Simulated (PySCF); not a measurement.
Gas-phase reaction: 3 (CH3)2SiF2 + 2 C3H8 ⇌ SiH2F2 + 2 vinylsilane + 4 C2H5F

Computed with PySCF (xtb for GFN2) and rigid-rotor harmonic-oscillator thermochemistry at 1 bar. † marks an energy on the PBE0/def2-TZVP geometry and frequencies; other levels use their own. MP2 freezes the core. 6-31G* has spherical d functions here. All species are closed-shell singlets. B3LYP is the form with VWN-RPA correlation. MP2 isn't extrapolated to the basis-set limit; its ΔH°(298 K) is 1248.5 kJ in def2-SVP and 1345.9 kJ in def2-TZVPP. The harmonic model lacks anharmonicity and excited electronic states, which grow with temperature; levels with a mode under 35 cm⁻¹ are left out. Internal rotation in (CH3)2SiF2, C3H8, vinylsilane, C2H5F is treated as a harmonic vibration of one conformer, which makes the entropy rough.

| level | ΔE electronic, kJ | ΔH°(298 K), kJ | ΔS°(298 K), J/K | ΔG°(2500 K), kJ |
|---|---|---|---|---|
| B3LYP/6-31G* | 1278 | 1230 | 339 | 467 |
| B3LYP/def2-TZVP† | 1263 | 1217 | 339 | 460 |
| BLYP/def2-TZVP† | 1208 | 1162 | 339 | 405 |
| GFN2-xTB | 846 | 776 | 310 | 41 |
| HF/6-31G* | 1263 | 1223 | 340 | 468 |
| HF/def2-TZVP† | 1252 | 1206 | 339 | 449 |
| M06-2X/def2-TZVP† | 1353 | 1307 | 339 | 550 |
| MP2/def2-SVP† | 1295 | 1248 | 339 | 492 |
| PBE0/def2-QZVP† | 1332 | 1285 | 339 | 529 |
| PBE0/def2-TZVP | 1322 | 1276 | 339 | 519 |
| r2SCAN/def2-TZVP† | 1356 | 1310 | 339 | 553 |
ΔH° is lowest at GFN2-xTB and highest at r2SCAN/def2-TZVP†. No reference value is set beside these.
